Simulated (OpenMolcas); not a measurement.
# doublet AlH+, step by step

Aim: the energy (ROHF/6-311G), then a single-point energy (CASSCF(3,3)/6-311G), then a single-point energy (CASPT2(3,3)/6-311G), then a single-point energy (SC-NEVPT2(3,3)/6-311G), then the energy (MRCI(3,3)/6-311G) of doublet AlH+. 

Program for the calculation: OpenMolcas 26.06.

1 further run of the same task is left out (set aside as unsound or not needed).

## (1) The structure to begin with

The species is AlH+ (2 atoms), meant as a doublet with charge +1. SMILES of the parent species: `[AlH]`. Geometry: a GFN2-xTB relaxation, a rough one for these elements and not checked as a minimum. That shape belongs to the parent species and isn't relaxed for this state.

Bond lengths: Al1–H2 1.613 Å.

## (2) A single-point energy at ROHF/6-311G (run 1)

geom.xyz

```xyz
2

Al     0.000000     0.000000     0.000000
H      0.000000     0.000000     1.613470
```

step1.inp

```
&GATEWAY
BasLib = $CurrDir
Coord = geom.xyz
Basis = 6-311G
Group = NoSym
&SEWARD
&SCF
UHF
Charge = 1
Spin = 2
Scramble = 0.25
PrOrbitals = 1 1
&RASSCF
FileOrb = $Project.UnaOrb
Spin = 2
Nactel = 1 0 0
Inactive = 6
Ras2 = 1
OutOrbitals = Canonical
OrbListing = Nothing
```

The basis set 6-311G is read from a file made from the Basis Set Exchange's data (not shown).

Run with:

```
$ export MOLCAS_MEM=1860
$ pymolcas step1.inp > step1.log
```

Log:

```text
--- Start Module: gateway ---
[...]
--- Stop Module: gateway /rc=_RC_ALL_IS_WELL_ ---
[...]
      Basis functions           24
[...]
--- Start Module: scf ---
[...]
       Convergence after  13 Iterations
[...]
::    Total SCF energy                               -242.1820488489
[...]
      Total spin, S                                     0.5156630993
[...]
--- Stop Module: scf /rc=_RC_ALL_IS_WELL_ ---
--- Start Module: rasscf ---
[...]
      Number of active orbitals                  1
[...]
      Spin quantum number                      0.5
[...]
      Active orbitals                            1
[...]
      Number of CSFs                             1
[...]
      Number of root(s) required                 1
[...]
      Convergence after  9 iterations
[...]
      printout of CI-coefficients larger than  0.05 for root  1
      energy=    -242.177404
      conf/sym  1     Coeff  Weight
             1  u   1.00000 1.00000
      Natural orbitals and occupation numbers for root  1
      sym 1:   1.000000
      ************************************************************************************************************************
      *                                                    Final results                                                     *
[...]
::    RASSCF root number  1 Total energy:   -242.17740416
[...]
      Total electronic charge=   13.000000
      Total            charge=    1.000000
[...]
      Dipole Moment (debye):
      Origin of the operator (angstrom)=    0.0000    0.0000    0.0581
                   X= -1.3473E-07               Y= -4.8212E-09               Z= -6.8184E-01           Total=  6.8184E-01
      Center of Charge (angstrom)
[...]
--- Stop Module: rasscf /rc=_RC_ALL_IS_WELL_ ---
[...]
```

It took 3.3 s on 1 thread of Intel Xeon Platinum 8259CL at 2.50GHz (Skylake/Cascade Lake), shared host; peak memory 0.37 GiB.

## (3) The energy at CASSCF(3,3)/6-311G (run 2)

geom.xyz is that of step 2.

step2.input

```
* AlH CASSCF
&gateway
baslib
$CurrDir
coord
geom.xyz
basis
6-311G
group
NoSym
&seward
&rasscf
fileorb
$CurrDir/step1.RasOrb
spin
2
nactel
3 0 0
inactive
5
ras2
3
orblisting
Nothing
orbappear
Compact
```

The basis set 6-311G is read from a file made from the Basis Set Exchange's data (not shown).

Run with:

```
$ export MOLCAS_MEM=1860
$ pymolcas step2.input > step2.log
```

Log:

```text
--- Start Module: gateway ---
[...]
--- Stop Module: gateway /rc=_RC_ALL_IS_WELL_ ---
--- Start Module: seward ---
[...]
      Basis functions           24
--- Stop Module: seward /rc=_RC_ALL_IS_WELL_ ---
[...]
--- Start Module: rasscf ---
[...]
      Number of active orbitals                  3
[...]
      Spin quantum number                      0.5
[...]
      Active orbitals                            3
[...]
      Number of CSFs                             8
[...]
      Number of root(s) required                 1
[...]
      Convergence after 10 iterations
[...]
      printout of CI-coefficients larger than  0.05 for root  1
      energy=    -242.182142
      conf/sym  111     Coeff  Weight
             1  2u0   0.99593 0.99188
             7  u02   0.07033 0.00495
             8  0u2   0.05624 0.00316
      Natural orbitals and occupation numbers for root  1
      sym 1:   1.988713   0.995070   0.016217
      ************************************************************************************************************************
      *                                                    Final results                                                     *
[...]
::    RASSCF root number  1 Total energy:   -242.18214177
[...]
      Total electronic charge=   13.000000
      Total            charge=    1.000000
[...]
      Dipole Moment (debye):
      Origin of the operator (angstrom)=    0.0000    0.0000    0.0581
                   X= -4.4476E-09               Y= -2.4384E-10               Z= -5.8915E-01           Total=  5.8915E-01
      Center of Charge (angstrom)
[...]
--- Stop Module: rasscf /rc=_RC_ALL_IS_WELL_ ---
[...]
```

Wall time 2.5 s (1 thread of Intel Xeon Platinum 8259CL at 2.50GHz (Skylake/Cascade Lake), shared host); peak memory 0.37 GiB.

## (4) A single-point energy at CASPT2(3,3)/6-311G (run 3)

geom.xyz is that of step 3.

step3.inp

```
* AlH CASPT2

&GATEWAY
  BasLib
  $CurrDir
  Coord
  geom.xyz
  Basis
  6-311G
  Group
  NoSym

&SEWARD

&RASSCF
  FileOrb
  $CurrDir/step2.RasOrb
  Spin
  2
  Nactel
  3 0 0
  Inactive
  5
  Ras2
  3
  OrbListing
  Nothing
  OrbAppear
  Compact

&CASPT2
  Imaginary
  0.1
  Frozen
  5
```

The basis set 6-311G is read from a file made from the Basis Set Exchange's data (not shown).

Run with:

```
$ export MOLCAS_MEM=1860
$ pymolcas step3.inp > step3.log
```

Log:

```text
--- Start Module: gateway ---
[...]
--- Stop Module: gateway /rc=_RC_ALL_IS_WELL_ ---
[...]
      Basis functions           24
[...]
--- Start Module: rasscf ---
[...]
      Number of active orbitals                  3
[...]
      Spin quantum number                      0.5
[...]
      Active orbitals                            3
[...]
      Number of CSFs                             8
[...]
      Number of root(s) required                 1
[...]
      Convergence after  4 iterations
[...]
      printout of CI-coefficients larger than  0.05 for root  1
      energy=    -242.182142
      conf/sym  111     Coeff  Weight
             1  2u0   0.99593 0.99188
             7  u02   0.07033 0.00495
             8  0u2   0.05624 0.00316
      Natural orbitals and occupation numbers for root  1
      sym 1:   1.988713   0.995070   0.016217
      ************************************************************************************************************************
      *                                                    Final results                                                     *
[...]
::    RASSCF root number  1 Total energy:   -242.18214177
[...]
      Total electronic charge=   13.000000
      Total            charge=    1.000000
[...]
      Dipole Moment (debye):
      Origin of the operator (angstrom)=    0.0000    0.0000    0.0581
                   X= -1.6104E-09               Y=  6.8903E-10               Z= -5.8914E-01           Total=  5.8914E-01
      Center of Charge (angstrom)
[...]
--- Stop Module: rasscf /rc=_RC_ALL_IS_WELL_ ---
--- Start Module: caspt2 ---
[...]
 ###    WARNING: User changed nr of frozen orbitals.                         ###
 ###############################################################################
[...]
      E2 (Variational):          -0.0183654901
      Total energy:            -242.2005072604
[...]
      Reference weight:           0.98864
[...]
::    CASPT2 Root  1     Total energy:   -242.20050726
[...]
--- Stop Module: caspt2 /rc=_RC_ALL_IS_WELL_ ---
[...]
```

Wall time 2.4 s (1 thread of Intel Xeon Platinum 8259CL at 2.50GHz (Skylake/Cascade Lake), shared host); peak memory 0.37 GiB.

## (5) A single-point energy at SC-NEVPT2(3,3)/6-311G (run 4)

geom.xyz is that of step 4.

step4.input

```
* AlH NEVPT2

&GATEWAY
 BASLIB = $CurrDir
 COORD = geom.xyz
 BASIS = 6-311G
 GROUP = NoSym

&SEWARD

&RASSCF
 FILEORB = $CurrDir/step2.RasOrb
 SPIN = 2
 NACTEL = 3 0 0
 INACTIVE = 5
 RAS2 = 3
 ORBLISTING = Nothing
 ORBAPPEAR = Compact

&CASPT2
 SC-NEVPT2
 FROZEN = 5
```

The basis set 6-311G is read from a file made from the Basis Set Exchange's data (not shown).

Run with:

```
$ export MOLCAS_MEM=1860
$ pymolcas step4.input > step4.log
```

Log:

```text
--- Start Module: gateway ---
[...]
--- Stop Module: gateway /rc=_RC_ALL_IS_WELL_ ---
[...]
      Basis functions           24
[...]
--- Start Module: rasscf ---
[...]
      Number of active orbitals                  3
[...]
      Spin quantum number                      0.5
[...]
      Active orbitals                            3
[...]
      Number of CSFs                             8
[...]
      Number of root(s) required                 1
[...]
      Convergence after  4 iterations
[...]
      printout of CI-coefficients larger than  0.05 for root  1
      energy=    -242.182142
      conf/sym  111     Coeff  Weight
             1  2u0   0.99593 0.99188
             7  u02   0.07033 0.00495
             8  0u2   0.05624 0.00316
      Natural orbitals and occupation numbers for root  1
      sym 1:   1.988713   0.995070   0.016217
      ************************************************************************************************************************
      *                                                    Final results                                                     *
[...]
::    RASSCF root number  1 Total energy:   -242.18214177
[...]
      Total electronic charge=   13.000000
      Total            charge=    1.000000
[...]
      Dipole Moment (debye):
      Origin of the operator (angstrom)=    0.0000    0.0000    0.0581
                   X= -1.6104E-09               Y=  6.8903E-10               Z= -5.8914E-01           Total=  5.8914E-01
      Center of Charge (angstrom)
[...]
--- Stop Module: rasscf /rc=_RC_ALL_IS_WELL_ ---
--- Start Module: caspt2 ---
[...]
 ###    WARNING: User changed nr of frozen orbitals.                         ###
 ###############################################################################
[...]
      E2 (Variational):          -0.0169361311
[...]
      E2 (Variational):          -0.0166641699
      Total energy:            -242.1988059402
[...]
      Reference weight:           0.99004
[...]
::    SC-NEVPT2 Root  1     Total energy:   -242.19880594
[...]
--- Stop Module: caspt2 /rc=_RC_ALL_IS_WELL_ ---
[...]
```

Run time: 2.5 s. Hardware: 1 thread of Intel Xeon Platinum 8259CL at 2.50GHz (Skylake/Cascade Lake), shared host; peak memory 0.37 GiB.

## (6) The energy at MRCI(3,3)/6-311G (run 5)

geom.xyz is that of step 5.

step5.input

```
&gateway
  baslib
  $CurrDir
  coord
  geom.xyz
  basis
  6-311G
  group
  NoSym

&seward

&rasscf
  fileorb
  $CurrDir/step2.RasOrb
  spin
  2
  nactel
  3 0 0
  inactive
  5
  ras2
  3
  orblisting
  Nothing
  orbappear
  Compact

&motra
  lumorb
  frozen
  5

&guga
  electrons
  3
  spin
  2
  inactive
  0
  active
  3
  ciall
  1

&mrci
  sdci
```

The basis set 6-311G is read from a file made from the Basis Set Exchange's data (not shown).

Run with:

```
$ export MOLCAS_MEM=1860
$ pymolcas step5.input > step5.log
```

Log:

```text
--- Start Module: gateway ---
[...]
--- Stop Module: gateway /rc=_RC_ALL_IS_WELL_ ---
[...]
      Basis functions           24
[...]
      Number of active orbitals                  3
[...]
      Spin quantum number                      0.5
[...]
      Active orbitals                            3
[...]
      Number of CSFs                             8
[...]
      Number of root(s) required                 1
[...]
      Convergence after  4 iterations
[...]
      printout of CI-coefficients larger than  0.05 for root  1
      energy=    -242.182142
      conf/sym  111     Coeff  Weight
             1  2u0   0.99593 0.99188
             7  u02   0.07033 0.00495
             8  0u2   0.05624 0.00316
      Natural orbitals and occupation numbers for root  1
      sym 1:   1.988713   0.995070   0.016217
      ************************************************************************************************************************
      *                                                    Final results                                                     *
[...]
::    RASSCF root number  1 Total energy:   -242.18214177
[...]
      Dipole Moment (debye):
      Origin of the operator (angstrom)=    0.0000    0.0000    0.0581
                   X= -1.6104E-09               Y=  6.8903E-10               Z= -5.8914E-01           Total=  5.8914E-01
      Center of Charge (angstrom)
[...]
      *** WARNING: Default frozen orbitals is overwritten by user input.
      *** Default values:   2
[...]
--- Start Module: guga ---
[...]
--- Stop Module: guga /rc=_RC_ALL_IS_WELL_ ---
--- Start Module: mrci ---
[...]
       (But an ACPF correction will be computed)
       USE THE DEFAULT ACPF G-VALUE GFAC=  0.66666666666666663
[...]
                      CI ENERGY:  -242.21335471
[...]
                ACPF CORRECTION:    -0.00043768
[...]
      Total electronic charge=   13.000000
      Total            charge=    1.000000
[...]
     ACPF CORRECTION:     -0.00043768
[...]
  CI State   1     Total energy:   -242.21335471     QDav:     -0.00135093     QACPF:     -0.00043768
[...]
--- Stop Module: mrci /rc=_RC_ALL_IS_WELL_ ---
[...]
```

Wall time 2.6 s (1 thread of Intel Xeon Platinum 8259CL at 2.50GHz (Skylake/Cascade Lake), shared host); peak memory 0.37 GiB.

## (7) What came out

```
                                  quantity          value
          run 1, ROHF/6-311G: total energy  -242.17740 Eh
   run 2, CASSCF(3,3)/6-311G: total energy  -242.18214 Eh
   run 3, CASPT2(3,3)/6-311G: total energy  -242.20051 Eh
run 4, SC-NEVPT2(3,3)/6-311G: total energy  -242.19881 Eh
     run 5, MRCI(3,3)/6-311G: total energy  -242.21335 Eh
```
